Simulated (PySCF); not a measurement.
# Frontier orbitals and the lowest excitations

Species: C₂H₂F₂OS.
Cartesian coordinates in Å at the GFN2-xTB level; atoms count from 1:
```xyz
8
C2H2F2OS angstrom
F     -1.9263   -0.9488    0.0426
C     -0.9953    0.0088    0.0683
F     -1.5302    1.0901   -0.5222
O      0.0898   -0.4300   -0.6537
C      1.3269   -0.1308   -0.2318
S      1.7359    0.7205    1.0697
H     -0.7471    0.2604    1.1155
H      2.0552   -0.5607   -0.9129
```

The calculation used TDDFT PBE0/def2-SVPD, vertical, gas phase, core orbitals frozen in the response in PySCF 2.14.0, density-fitted response routines.

Frontier orbitals with the atoms that hold most of them (Löwdin shares over 4%, at most four atoms; ? is withheld):

```
orbital  ε (eV)                           atoms
 LUMO+2    0.80   S6 51%, C2 14%, H7 13%, C5 6%
 LUMO+1    0.61  S6 48%, H8 16%, C5 15%, O4 13%
   LUMO   -2.46                               ?
   HOMO       ?                  S6 73%, C5 14%
 HOMO-1   -8.83                               ?
 HOMO-2  -10.79   O4 30%, S6 23%, C2 11%, F3 9%
 HOMO-3  -11.83  F3 23%, S6 20%, F1 18%, C5 12%
```

Question: Which atoms hold the HOMO-1, and with what shares?

Answer: S6 (bonded to C) 52%; C5 (bonded to O, S and H) 24%; O4 (bonded to 2 C) 19%.

Question: Which atoms hold the LUMO, and with what shares?

Answer: C5 (bonded to O, S and H) 41%; S6 (bonded to C) 39%; O4 (bonded to 2 C) 13%.

Question: What is the HOMO energy, and the HOMO–LUMO gap?

Answer: ε(HOMO) = -7.55 eV; the gap is 5.10 eV (0.1873 hartree).

Question: The HOMO–LUMO gap is 5.10 eV. Where does the response calculation put the lowest singlet, and from which orbitals?

Answer: S1 is at 3.26 eV (f = 0.0001), 1.84 eV below the gap, made of HOMO→LUMO (100%). 

Question: Give energy, strength and leading configuration of S1, S2, S3 and S4, and follow the Löwdin shares of the leading atoms from the occupied to the empty orbital.

Answer: 
- S1 (3.26 eV, f 0.0001), HOMO→LUMO (100%): S6 73% → 39%, C5 14% → 41%; low, almost dark, from the terminal sulfur into the C=S bond, the pattern of n→π*
- S2 (5.88 eV, f 0.165), HOMO-1→LUMO (92%): S6 52% → 39%, C5 24% → 41%
- S3 (6.62 eV, f 0.0008), HOMO-2→LUMO (95%): O4 30% → 13%, S6 23% → 39%, C5 at most 10% → 41%
- S4 (6.95 eV, f 0.082), HOMO→LUMO+1 (96%): S6 73% → 48%, C5 14% → 15%, H8 at most 4% → 16%

Löwdin shares depend on the basis, the more so with diffuse functions.

Time: 24 s of wall time; peak memory 0.64 GiB. Hardware: an Arm Neoverse N1 with one thread, shared host with 64 logical CPUs at a one-minute load of 60.

One conformer stands for the species.
